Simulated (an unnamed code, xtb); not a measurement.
Species: C₂H₄, net charge 0, triplet state. SMILES of the parent species: C=C
Geometry from a B3LYP-D3(BJ)/def2-TZVP (unnamed code) optimisation:
```
C
H 1 1.0863
H 1 1.0863 2 116.40
C 1 1.4426 2 121.80 3 -180.00
H 4 1.0863 1 121.80 2 90.00
H 4 1.0863 5 116.40 1 180.00
```
Charge 0, spin multiplicity 3.

Harmonic wavenumbers from GFN2-xTB (xtb, at its own minimum), cm⁻¹: 384, 384, 747, 879, 879, 1238, 1345, 1357, 3011, 3014, 3014, 3033.

Q: Give the harmonic wavenumbers at B3LYP-D3(BJ)/def2-TZVP (unnamed code, finite differences of forces, unscaled).

A: 437, 437, 718, 929, 929, 1136, 1427, 1445, 3087, 3093, 3166, 3166 cm⁻¹. Zero-point energy 28.6 kcal/mol.

Q: From these and the geometry, give the ideal-gas thermochemistry at 298.15 K and 1 atm (rigid rotor, harmonic oscillator).

A: Point group D2d, rotational symmetry number 4. Rotational constants 147, 24.11, 24.11 GHz. S(trans) 35.93, S(rot) 16.12, S(vib) 2.29, S(elec, spin only) 2.18, S 56.5 cal/(mol K). H(298) - H(0) 2.86 kcal/mol; G - E(el) 14.6 kcal/mol.
